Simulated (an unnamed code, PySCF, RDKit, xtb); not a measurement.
# SiH2S: from the formula to a structure, part 2 of 2

Given the formula SiH2S and nothing else, which arrangement of the atoms is the most stable in the gas at 298.15 K, and what are its properties?

xtb, the unnamed code and PySCF; isolated molecules. The steps go on from the part before.

### 13 Frequencies after a tight-binding relaxation (GFN2-xTB)

Contents of start.xyz:

```xyz
4
c323a
S     -1.348579     0.911911     4.148139
Si    -2.035044    -0.904286     3.929819
H     -1.965046    -1.977563     4.965381
H     -2.707539    -1.424930     2.702672
```

Run with:

```sh
$ xtb start.xyz --gfn 2 --ohess tight
```

What it wrote (excerpt; [...] marks lines left out):

```text
* xtb version 6.7.1
[...]
          :  # basis functions                  22          :
[...]
          :  # electrons                        12          :
[...]
          :  Hamiltonian                  GFN2-xTB          :
[...]
          :  net charge                          0          :
          :  unpaired electrons                  0          :
[...]
   *** convergence criteria satisfied after 14 iterations ***
[...]
   *** GEOMETRY OPTIMIZATION CONVERGED AFTER 6 ITERATIONS ***
[...]
   *** convergence criteria satisfied after 3 iterations ***
[...]
         ::                     SUMMARY                     ::
         :::::::::::::::::::::::::::::::::::::::::::::::::::::
         :: total energy              -6.016913649250 Eh    ::
         :: gradient norm              0.000043198236 Eh/a0 ::
         :: HOMO-LUMO gap              2.803385659505 eV    ::
         ::.................................................::
         :: SCC energy                -6.064113488720 Eh    ::
         :: -> isotropic ES            0.015010943649 Eh    ::
         :: -> anisotropic ES          0.002249301420 Eh    ::
         :: -> anisotropic XC         -0.012051006433 Eh    ::
         :: -> dispersion             -0.002021583793 Eh    ::
         :: repulsion energy           0.047199839470 Eh    ::
         :: add. restraining           0.000000000000 Eh    ::
         :: total charge               0.000000000000 e     ::
         :::::::::::::::::::::::::::::::::::::::::::::::::::::
[...]
         6        2.0000           -0.3768881             -10.2556 (HOMO)
         7                         -0.2738655              -7.4523 (LUMO)
[...]
     #   Z          covCN         q      C6AA      α(0)
     1  16 S        0.883    -0.299   151.951    20.850
     2  14 Si       2.724     0.427   178.070    29.306
     3   1 H        0.921    -0.064     4.446     3.298
     4   1 H        0.921    -0.064     4.446     3.298
[...]
molecular dipole:
                 x           y           z       tot (Debye)
 q only:       -0.322      -0.851      -0.102
   full:       -0.720      -1.905      -0.229       5.209
molecular quadrupole (traceless):
[...]
          | TOTAL ENERGY               -6.016913649250 Eh   |
          | TOTAL ENTHALPY             -5.995724066547 Eh   |
          | TOTAL FREE ENERGY          -6.023954921496 Eh   |
          | GRADIENT NORM               0.000043182117 Eh/α |
[...]
```

### 14 Electronic excitations (TD-CAM-B3LYP/def2-SVPD)

An in-house driver calls PySCF's response routines at TD-CAM-B3LYP/def2-SVPD; it has no typed input.

What it wrote:

```text
coarse grid: 4488 points
cycle   1  E = -688.5480381951  dE =  1.344e-02  |g| = 3.800e-01  |ddm| = 1.906e+00
cycle   2  E = -688.4979773999  dE =  5.006e-02  |g| = 5.582e-01  |ddm| = 1.254e+00
cycle   3  E = -688.6082151590  dE = -1.102e-01  |g| = 1.336e-02  |ddm| = 7.380e-01
cycle   4  E = -688.6083435549  dE = -1.284e-04  |g| = 5.468e-03  |ddm| = 4.776e-02
cycle   5  E = -688.6083588290  dE = -1.527e-05  |g| = 1.801e-03  |ddm| = 1.142e-02
cycle   6  E = -688.6083616445  dE = -2.816e-06  |g| = 4.696e-04  |ddm| = 5.293e-03
final grid: 34416 points
cycle   7  E = -688.6800365862  dE = -1.379e-06  |g| = 3.008e-04  |ddm| = 6.366e-03
cycle   8  E = -688.6800366452  dE = -5.898e-08  |g| = 2.490e-04  |ddm| = 8.052e-04
cycle   9  E = -688.6800366662  dE = -2.105e-08  |g| = 7.208e-05  |ddm| = 4.372e-04
cycle  10  E = -688.6800366723  dE = -6.024e-09  |g| = 2.888e-05  |ddm| = 1.943e-04
cycle  11  E = -688.6800366729  dE = -6.886e-10  |g| = 5.285e-06  |ddm| = 9.356e-05
converged SCF energy = -688.6800366729

Static polarisability (au): isotropic 50.624, principal 40.157 45.061 66.654

Singlet excitations
state   eV       nm        f      main configurations
  1   3.0021    413.0   0.00000   H->L 0.99
  2   4.8693    254.6   0.10845   H-1->L 0.93
  3   5.6776    218.4   0.00006   H-2->L 0.99
  4   5.7762    214.6   0.04760   H->L+1 0.94
  5   6.6269    187.1   0.06563   H-1->L+1 0.96
  6   6.7248    184.4   0.01081   H->L+2 0.84, H->L+3 0.11
  7   6.7914    182.6   0.00000   H-3->L 0.99
  8   7.3793    168.0   0.00157   H->L+3 0.84, H->L+2 0.09

Triplet excitations (Tamm-Dancoff, eV): 2.6939 3.0118 5.0658
```

The roots found:

```
excited state  energy (eV)  strength
            1        3.002    0.0000
            2        4.869    0.1085
            3        5.678    0.0001
            4        5.776    0.0476
            5        6.627    0.0656
            6        6.725    0.0108
            7        6.791    0.0000
            8        7.379    0.0016
```

### 15 NMR shieldings (GIAO PBE0/pcSseg-1)

An in-house driver calls PySCF's response routines at GIAO PBE0/pcSseg-1; it has no typed input.

What it wrote:

```text
coarse grid: 4488 points
cycle   1  E = -688.5200166078  dE =  6.082e-02  |g| = 3.691e-01  |ddm| = 1.907e+00
cycle   2  E = -688.3086136896  dE =  2.114e-01  |g| = 8.529e-01  |ddm| = 1.715e+00
cycle   3  E = -688.5749237771  dE = -2.663e-01  |g| = 1.819e-02  |ddm| = 1.229e+00
cycle   4  E = -688.5749585298  dE = -3.475e-05  |g| = 9.724e-03  |ddm| = 2.727e-02
cycle   5  E = -688.5749955990  dE = -3.707e-05  |g| = 1.667e-03  |ddm| = 1.617e-02
cycle   6  E = -688.5749964010  dE = -8.020e-07  |g| = 4.807e-04  |ddm| = 2.305e-03
final grid: 34416 points
cycle   7  E = -688.5879964336  dE = -1.992e-06  |g| = 4.478e-03  |ddm| = 1.226e-02
cycle   8  E = -688.5879817492  dE =  1.468e-05  |g| = 7.797e-03  |ddm| = 1.549e-02
cycle   9  E = -688.5880020287  dE = -2.028e-05  |g| = 4.968e-04  |ddm| = 1.090e-02
cycle  10  E = -688.5880021304  dE = -1.018e-07  |g| = 4.921e-05  |ddm| = 7.347e-04
cycle  11  E = -688.5880021311  dE = -6.531e-10  |g| = 1.127e-05  |ddm| = 6.646e-05
converged SCF energy = -688.5880021311

GIAO shielding tensors (ppm)
atom      isotropic    diamagn.    paramagn.     s11        s22        s33       span
  0 S       75.833    1058.267    -982.434   -379.865   -354.964    962.328   1342.193
  1 Si     179.277     879.797    -700.520   -192.679    339.686    390.825    583.504
  2 H       24.047      25.862      -1.815     20.255     21.575     30.312     10.057
  3 H       24.047      29.847      -5.800     20.255     21.574     30.312     10.057
```

Isotropic shieldings, averaged over atoms that the bond graph makes equivalent (absolute, not shifts):

```
 atoms  shielding (ppm)
    S1             75.8
   Si2            179.3
H3, H4            24.05
```

### 16 The cation at the same geometry (PBE0/def2-TZVPD)

Contents of input.yaml:

```yaml
crystal:
  periodic: [false, false, false]
  atoms:
    - {symbol: S, position_ang: [-1.348579, 0.911911, 4.148139]}
    - {symbol: Si, position_ang: [-2.035044, -0.904286, 3.929819]}
    - {symbol: H, position_ang: [-1.965046, -1.977563, 4.965381]}
    - {symbol: H, position_ang: [-2.707539, -1.424930, 2.702672]}
basis:
  gaussian: {orbitals: def2-TZVPD}
total_charge: 1
magnetization: {spin_polarized: true, initial_magnetization: 1}
hamiltonian: {xc: {name: PBE0}}
```

Run with:

```sh
$ dft run input.yaml --threads 1 --pin off --max-ram 2610MiB --events-out events.jsonl --progress --plain --runs-dir runs
```

What it wrote:

```text
Warning: RAYON_NUM_THREADS=1 ignored (pool sized by the plan → 1); use --threads N
[... 2 set-up lines as earlier in the session ...]
  parameter a = 0.25
  parameter kappa = 0.804
  parameter beta = 0.06672455060314922
  exchange = (1 - a)*pbe_x(kappa = kappa, mu = beta*pi^2/3) + a*exact_x
  correlation = pbe_c(beta = beta)
713 factors; their error is unknown
mean field evaluation 1: about -18727.1264 eV, gradient 1.9e1 eV
mean field evaluation 2: about -18725.3332 eV, gradient 2.5e1 eV
mean field evaluation 4: about -18729.3524 eV, gradient 1.7e0 eV
mean field evaluation 8: about -18729.4086 eV, gradient 3.2e-2 eV
mean field evaluation 16: about -18729.4086 eV, gradient 6.9e-5 eV
mean field -18729.40864533 eV, -688.2930724668 hartree, gradient 9.5e-6 eV, S^2 0.757862; 1 other end points of the search recorded, 0 dependent functions left out
reference -18729.40867197 eV, -688.2930734458 hartree; 16, 15 occupied and 91, 92 virtual orbitals, 713 factors
Total energy: -18729.40867197 eV, -688.2930734458 hartree
```

Wall time 7.8 s (1 thread of Intel Xeon at 2.50GHz (Skylake/Cascade Lake), shared host).

Difference from the parent: 9.45 eV.

### 17 The anion at the same geometry (PBE0/def2-TZVPD)

input.yaml: that of step 16 with these lines changed.

```diff
@@ -1 +1,3 @@
+basis:
+  gaussian: {orbitals: def2-TZVPD}
 crystal:
@@ -7,6 +9,5 @@
     - {symbol: H, position_ang: [-2.707539, -1.424930, 2.702672]}
-basis:
-  gaussian: {orbitals: def2-TZVPD}
-total_charge: 1
 magnetization: {spin_polarized: true, initial_magnetization: 1}
 hamiltonian: {xc: {name: PBE0}}
+scf: {lower_state_search: "off"}
+total_charge: -1
```

Run with:

```sh
$ dft run input.yaml --threads 1 --pin off --max-ram 2610MiB --events-out events.jsonl --progress --plain --runs-dir runs
```

What it wrote (excerpt; [...] marks lines left out):

```text
Warning: RAYON_NUM_THREADS=1 ignored (pool sized by the plan → 1); use --threads N
[... 2 set-up lines as earlier in the session ...]
[...]
713 factors; their error is unknown
[...]
mean field -18739.68752056 eV, -688.6708141642 hartree, gradient 6.5e-6 eV, S^2 0.756366; 0 other end points of the search recorded, 0 dependent functions left out
reference -18739.68755669 eV, -688.6708154920 hartree; 17, 16 occupied and 90, 91 virtual orbitals, 713 factors
Total energy: -18739.68755669 eV, -688.6708154920 hartree
Checks for a lower state left out: stability, starts, cluster_reference, orbital_swaps, neighbouring_geometries, increment
```

It took 4.5 s on 1 thread of Intel Xeon at 2.50GHz (Skylake/Cascade Lake), shared host.

Parent less the species with the added electron: 0.83 eV.

### 18 The triplet at the same geometry (PBE0/def2-TZVPD)

Contents of input.yaml:

```yaml
crystal:
  periodic: [false, false, false]
  atoms:
    - {symbol: S, position_ang: [-1.348579, 0.911911, 4.148139]}
    - {symbol: Si, position_ang: [-2.035044, -0.904286, 3.929819]}
    - {symbol: H, position_ang: [-1.965046, -1.977563, 4.965381]}
    - {symbol: H, position_ang: [-2.707539, -1.424930, 2.702672]}
basis:
  gaussian:
    orbitals: def2-TZVPD
magnetization:
  spin_polarized: true
  initial_magnetization: 2
hamiltonian:
  xc: {name: PBE0}
```

Run with:

```sh
$ dft run input.yaml --threads 1 --pin off --max-ram 2610MiB --events-out events.jsonl --progress --plain --runs-dir runs
```

What it wrote (excerpt; [...] marks lines left out):

```text
Warning: RAYON_NUM_THREADS=1 ignored (pool sized by the plan → 1); use --threads N
[... 7 set-up lines as earlier in the session ...]
713 factors; their error is unknown
mean field evaluation 1: about -18735.6932 eV, gradient 8.2e0 eV
mean field evaluation 2: about -18735.9540 eV, gradient 6.2e0 eV
mean field evaluation 4: about -18736.2059 eV, gradient 6.2e-1 eV
mean field evaluation 8: about -18736.2408 eV, gradient 3.1e-2 eV
mean field evaluation 16: about -18736.2408 eV, gradient 6.8e-5 eV
mean field -18736.24081211 eV, -688.5441499648 hartree, gradient 2.0e-5 eV, S^2 2.008912; 1 other end points of the search recorded, 0 dependent functions left out
reference -18736.24084647 eV, -688.5441512277 hartree; 17, 15 occupied and 90, 92 virtual orbitals, 713 factors
Total energy: -18736.24084647 eV, -688.5441512277 hartree
```

It took 13 s on 1 thread of Intel Xeon at 2.50GHz (Skylake/Cascade Lake), shared host.

It lies 2.62 eV above the singlet.

### 19 Stability of the closed-shell solution (PBE0/def2-SVP)

Contents of job.py:

```python
from pyscf import gto, dft

mol = gto.M(
    atom='''
S       -1.348579       0.911911       4.148139
Si      -2.035044      -0.904286       3.929819
H       -1.965046      -1.977563       4.965381
H       -2.707539      -1.424930       2.702672
''',
    basis='def2-svp',
    charge=0,
    max_memory=1860,
    verbose=3,
)

mf = dft.RKS(mol, xc='pbe0')
mf = mf.density_fit(auxbasis='def2-universal-jkfit')
mf.grids.level = 3
mf.max_cycle = 100
mf.kernel()
if not mf.converged:
    mf = mf.newton().run(mf.mo_coeff, mf.mo_occ)

e_tot = mf.e_tot
print('Final energy', e_tot)
mo_i, mo_e, stable_i, stable_e = mf.stability(internal=True, external=True, return_status=True)
print('stable: internal', stable_i, 'external', stable_e)
```

Run with:

```sh
$ OMP_NUM_THREADS=1 python job.py
```

What it wrote:

```text
converged SCF energy = -688.399154450312
Final energy -688.3991544503118
<class 'pyscf.df.df_jk.DFRKS'> wavefunction is stable in the internal stability analysis
<class 'pyscf.df.df_jk.DFRKS'> wavefunction is stable in the real -> complex stability analysis
<class 'pyscf.df.df_jk.DFRKS'> wavefunction is stable in the RHF/RKS -> UHF/UKS stability analysis
stable: internal True external True
```

### 20 Outcome

What follows sums up all 2 parts.

| quantity | value |
| --- | --- |
| lowest structure found | [SiH2]=S, singlet, C2v |
| next finalist | [SiH][SH] ‡, singlet, 10.3 kcal/mol higher in G |
| share at equilibrium, among the finalists | 100.0 % |
| funnel | 18 starts, 5 minima at GFN2-xTB, 6 screening runs, 3 relaxed, 3 ranked |
| harmonic wavenumbers, lowest and highest (r2SCAN-D4/def2-SVP) | 624 and 2222 cm⁻¹ |
| rotational constants, same geometry | 5.596, 0.2626, 0.2509 cm⁻¹ |
| dipole moment (PBE0/def2-TZVPD) | 2.78 D |
| HOMO energy (PBE0/def2-TZVPD) | -7.24 eV |
| LUMO energy (PBE0/def2-TZVPD) | -2.68 eV |
| HOMO–LUMO gap (PBE0/def2-TZVPD) | 4.56 eV |
| lowest excitation (TD-CAM-B3LYP/def2-SVPD) | 3.00 eV (f = 0.000) |
| strongest of the states computed, same level | 4.87 eV (f = 0.108) |
| lowest triplet excitation, same level, Tamm-Dancoff | 2.69 eV |
| vertical ionisation energy | 9.45 eV |
| vertical electron affinity | 0.83 eV |
| vertical triplet less singlet | +2.62 eV |

In words: The search ends on `[SiH2]=S`. The margin of 10.3 kcal/mol over the next finalist is beyond the usual error of the last level; it says nothing of structures that weren't ranked. GFN2-xTB, r2SCAN-D4/def2-SVP, r2SCAN-D4/def2-SVP, relaxed, HF/def2-TZVPP and MP2/def2-TZVPP already put its bonding pattern lowest among the structures in one piece; HF/STO-3G favours the singlet [SiH][SH] ‡. The search is not exhaustive (a finite list of starts, one conformer a finalist), so a lower isomer can't be ruled out.

‡ marks the bonded skeleton alone, with all bonds drawn single: no Lewis structure was assigned that passes a check against the bond lengths.
